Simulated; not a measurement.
Born–Oppenheimer molecular dynamics of CH₈AlN (11 atoms, charge 0, multiplicity 1). It starts at the highest image of a converged band. Of that band: The profile has 3 maxima (images 1, 4, 6) with wells between them (images 3, 5): this band takes more than one step, which may be the mechanism or a detour left from its start path. Neighbouring images differ by up to 1.6 eV, so the band resolves the path poorly. A vibrational analysis at the climbing image gives one clearly imaginary mode, 1380i cm⁻¹: a first-order saddle point.

Computed with RKS B3LYP-D4/def2-SVP.

```
ensemble                      : NVE (velocity Verlet)
time step                     : 0.5 fs
steps asked                   : 200
starting velocities drawn for : 300 K
seed                          : 5597
```

First frame:

```xyz
11
Properties=species:S:1:pos:R:3
Al -0.038 -0.453 0.015
C 0.013 -0.032 2.124
H -0.983 0.104 2.571
H 0.692 -0.462 2.878
H 0.427 0.967 1.883
N 1.505 0.083 -0.706
H 1.695 0.042 -1.703
H 2.382 0.184 -0.203
H -1.452 -0.151 -0.600
H -0.085 -2.089 0.663
H -0.029 -1.337 1.435
```

Task: How far do the bonds stretch over the last three quarters of this one trajectory? (Pairs bonded in most of those frames.)

Result: 
```csv
bond,mean (Å),spread (Å),shortest,longest
Al1–C2,1.953,0.056,1.86,2.04
Al1–N6,1.784,0.019,1.76,1.82
Al1–H9,1.597,0.022,1.56,1.63
C2–H3,1.104,0.021,1.07,1.14
C2–H4,1.108,0.020,1.08,1.14
C2–H5,1.107,0.027,1.06,1.15
N6–H7,1.019,0.021,0.98,1.06
N6–H8,1.023,0.029,0.97,1.07
H10–H11,0.770,0.055,0.69,0.85
```

Mean temperature of the second half: 1113 K. The conserved energy stayed within 0.42 meV per atom of its start (net change -0.053 meV per atom), so the integration is sound. The kinetic energy rose, since the run started high on the potential surface and went downhill. It ends in pieces (CH6AlN + H2), so much of that is their flight and rotation, not heat. A run of 0.1 ps of so small a system gives no equilibrium averages. The orbitals stay closed-shell, which can raise the energy where a bond breaks towards radicals; this wasn't checked here.

Run time: 3.1 min on 2 threads of Intel(R) Xeon(R) 6975P-C (Granite Rapids) (shared host), peak memory 0.18 GiB.
